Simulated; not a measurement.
We consider chalcopyrite CdSnP2, described by LDA (plane waves, PAW).

Numerical settings: plane-wave cutoff 520 eV, 8×8×8 k mesh, Fermi–Dirac smearing 0.01 eV, scalar-relativistic PAW data made under PBE.

The volume scan:

| V (Å³/atom) | E − E_lowest (meV/atom) | P (GPa) |
|---|---|---|
| 23.398 | 9.17 | 3.13 |
| 23.885 | 2.20 | 1.48 |
| 24.373 | 0.00 | 0.00 |
| 24.860 | 2.05 | -1.32 |
| 25.348 | 7.90 | -2.50 |

Question: Estimate the bulk modulus from the pressures at 23.885 and 24.860 Å³/atom, and compare it with a fit to all energies.

Answer: B = −V dP/dV. Between V = 23.885 and 24.860 Å³/atom, dP/dV = (-1.32 − (1.48))/(24.860 − 23.885) = -2.87 GPa per Å³/atom; at the midpoint 24.373 Å³/atom this gives B ≈ 70.0 GPa. The third-order Birch–Murnaghan fit gives V0 = 24.372 Å³/atom, B0 = 69.8 GPa, B′ = 4.7, which lies within 1 % of that estimate.

Shape and atoms are relaxed at each volume.

Note: the relaxation could not lower the start's symmetry, so the cell can be a saddle point above a distorted one; the bulk modulus comes from volumes at which shape and atoms were relaxed.

Spin–orbit coupling is not included.

Computed values are for the static lattice.

Cost on a shared machine: roughly 19 core-minutes.
